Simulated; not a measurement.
A nudged elastic band was laid between two geometries of CH$_{6}$AlN (9 atoms, charge 0, multiplicity 1).

Method: RKS BHLYP-D4/def2-mTZVP.

| Item | Value |
| --- | --- |
| movable images | 7 |
| climbing image | yes |
| spring | 5.0 eV/Å² |
| optimiser | quadratic models (default) |
| start path | through a guess of the saddle point |
| force threshold | 0.03 eV/Å |
| iteration limit | 60 |
| end points | relaxed |

Image 0:

```xyz
9
Properties=species:S:1:pos:R:3
Al 0.141 -0.222 0.472
H -0.279 -0.723 1.905
C 1.986 0.118 -0.057
H 2.587 -0.787 -0.014
H 2.065 0.508 -1.066
H 2.468 0.833 0.604
N -1.164 0.035 -0.689
H -2.136 -0.117 -0.496
H -1.051 0.355 -1.633
```

Image 8:

```xyz
9
Properties=species:S:1:pos:R:3
Al -1.630 -0.399 0.958
H 1.818 -0.028 1.367
C 2.066 0.122 0.325
H 1.743 -0.736 -0.250
H 1.577 1.016 -0.038
H 3.137 0.236 0.226
N -1.410 -0.129 -0.803
H -2.148 -0.129 -1.488
H -0.537 0.048 -1.271
```

(1) What changes between the two ends?

(2) What energy profile does the band end with?

(3) What is the geometry of the highest image?

Results:

(1) Bonds broken: Al1–H2, Al1–C3. Bonds formed: H2–C3. CH6AlN becomes AlH2N + CH4.

(2) The forces met the threshold. The highest image is number 3 of 0 to 8, 3.78 eV above the first end and 3.03 eV above the last; the last end lies 0.75 eV above the first. Neighbouring images differ by up to 3.2 eV, so the band resolves the path poorly. A vibrational analysis at the climbing image gives one clearly imaginary mode, 1513i cm⁻¹: a first-order saddle point. The orbitals stay closed-shell, which can raise the energy where a bond breaks towards radicals; this wasn't checked here.

```
image  path coordinate (Å)  energy (eV)  Al1–H2 (Å)  Al1–C3 (Å)  H2–C3 (Å)
    0                 0.00         0.00        1.58        1.95       3.11
    1                 1.05         0.00        1.57        1.95       3.12
    2                 2.10         0.61        1.54        1.92       2.68
    3                 3.14         3.78        1.57        2.24       1.73
    4                 3.62         2.18        1.78        2.46       1.27
    5                 4.10         1.01        2.19        2.90       1.09
    6                 4.59         0.81        2.63        3.30       1.08
    7                 5.07         0.75        3.11        3.68       1.08
    8                 5.55         0.75        3.49        3.79       1.08
```

(3) 
```xyz
9
Properties=species:S:1:pos:R:3
Al -0.357 -0.142 0.856
H 0.989 -0.066 1.655
C 1.738 0.101 0.104
H 1.783 -0.757 -0.563
H 1.616 1.029 -0.450
H 2.660 0.152 0.667
N -1.109 -0.112 -0.736
H -2.093 -0.194 -0.906
H -0.609 -0.011 -1.601
```

The run took 12 min on 2 threads of Intel(R) Xeon(R) Processor @ 2.50GHz (Skylake/Cascade Lake), with other jobs on the host, peak memory 0.18 GiB.
